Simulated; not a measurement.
Candidate structures of GaAs, relaxed level by level: GaAs (Pa-3, No. 205, 16 atoms in the cell; start mp-15619; the SC16 type, a measured high-pressure phase); GaAs (model structure, P6₂22, No. 180, 6 atoms in the cell); GaAs (model structure, started from the BN type, Pm-3n, No. 223, 12 atoms in the cell); GaAs (model structure, started from the CsCl type, Pm-3m, No. 221, 2 atoms in the cell); zinc-blende GaAs. Levels: LDA (PAW), PBE (PAW), PBE-D3(BJ) (PAW), r²SCAN+rVV10 (plane waves, PAW).

Q: Which structure has the lowest energy at each level, and how far above it lie the others?

A: Lowest: LDA, zinc-blende GaAs; PBE, zinc-blende GaAs; PBE-D3(BJ), zinc-blende GaAs; r²SCAN+rVV10, zinc-blende GaAs. Energies above the lowest of these candidates, meV/atom:

| structure | LDA | PBE | PBE-D3(BJ) | r²SCAN+rVV10 |
|---|---|---|---|---|
| zinc-blende GaAs | 0 | 0 | 0 | 0 |
| GaAs (Pa-3, No. 205, 16 atoms in the cell; start mp-15619; the SC16 type, a measured high-pressure phase) | 123 | 144 | 116 | 149 |
| GaAs (model structure, P6₂22, No. 180, 6 atoms in the cell) | 168 | 191 | 158 | 204 |
| GaAs (model structure, started from the BN type, Pm-3n, No. 223, 12 atoms in the cell) | 205 | 154 | 232 | 238 |
| GaAs (model structure, started from the CsCl type, Pm-3m, No. 221, 2 atoms in the cell) | 506 | 540 | 467 | 736 |

All these levels agree on the lowest structure.

Zinc-blende is the phase found at ambient conditions.

Static-lattice energies; unlike cells have unlike k meshes, which leaves some meV/atom of uncertainty, and other structures than these can lie lower.

Note: the relaxation could not lower the start's symmetry, so the cell can be a saddle point above a distorted one.

A model structure was made by putting elements into a prototype or built by hand; it is no filed structure, need not be a known phase, and can be a saddle point held by its symmetry.

A start named mp-… is a Materials Project structure, which need not be a measured phase.
